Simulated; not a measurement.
Input (B3LYP-D3(BJ)/def2-TZVP):

Input:
```yaml
crystal:
  periodic: [false, false, false]
  atoms:
    - {symbol: F, position_ang: [0.03114448, 1.10244894, -0.30981789]}
    - {symbol: O, position_ang: [-0.02598092, 0.02366214, 0.52601034]}
    - {symbol: F, position_ang: [-0.02910364, -1.07779871, -0.28209435]}
basis:
  gaussian:
    orbitals: def2-TZVP
hamiltonian:
  xc: b3lyp
  dispersion: d3bj
relax: {f_tol: 0.002, max_steps: 150}
```

End of the output:

```
the calculation of the forces begins
reference -7477.29521462 eV, -274.7855308445 hartree; 13, 13 occupied and 80, 80 virtual orbitals, 463 factors
relax step   5: F+E_penalty+E_count = -7477.31935238 eV  Δ(F+E_penalty+E_count) = -2.306e-6 eV  max|allowed force component| = 1.489e-4 eV/Å  Δτ_max = 0.0003 Å  (32 SCF iters, accepted)
integrals: 0.01 GiB planned
463 factors; their error is unknown
mean field: 0.19 GiB planned
mean field evaluation 64: about -7477.2951 eV, gradient 3.3e-2 eV
mean field -7477.29509606 eV, -274.7855264877 hartree, gradient 1.5e-5 eV, S^2 0.000000; 1 other end points of the search recorded, 0 dependent functions left out
the calculation of the forces begins
reference -7477.29521462 eV, -274.7855308445 hartree; 13, 13 occupied and 80, 80 virtual orbitals, 463 factors
Total energy: -7477.31947093 eV, -274.7864222476 hartree
Atom 0 at     0.031982     1.116375    -0.323631 Å, force     0.000001     0.000115     0.000059 eV/Å
Atom 1 at    -0.026877     0.023957     0.553218 Å, force     0.000004    -0.000038    -0.000149 eV/Å
Atom 2 at    -0.029046    -1.092020    -0.295489 Å, force    -0.000005    -0.000077     0.000090 eV/Å
Dipole moment:    -0.002089     0.000869     0.063580 e Å
```
